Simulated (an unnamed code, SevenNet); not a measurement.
For 1T (CdI2-type) VSe₂ (undistorted form, which takes a superstructure on cooling), the machine-learned potential SevenNet-l3i5 (trained on PBE and PBE+U data) gives:

```
Property                          Value
------------------------------  -------
equilibrium lattice constant a  3.347 Å
lattice parameter c             6.735 Å
```

Problem. What does LDA (unnamed code, PAW) give for the same quantities?

Solution. 
- lattice constant a: 3.253 Å (shrinks by 2.8 %)
- lattice parameter c: 5.950 Å (falls by 12 %)

Changes are worked out from the printed values.

Unless a cell is named, each level is at its own relaxed cell (SevenNet-l3i5 21.79, LDA 18.18 Å³/atom).

Caveats: LDA has no dispersion term either, though it tends to give short spacings of layers, chains or molecules (LDA). The unnamed code's density-functional and Hartree–Fock values are scalar-relativistic unless marked +SOC, with PAW data made under PBE.
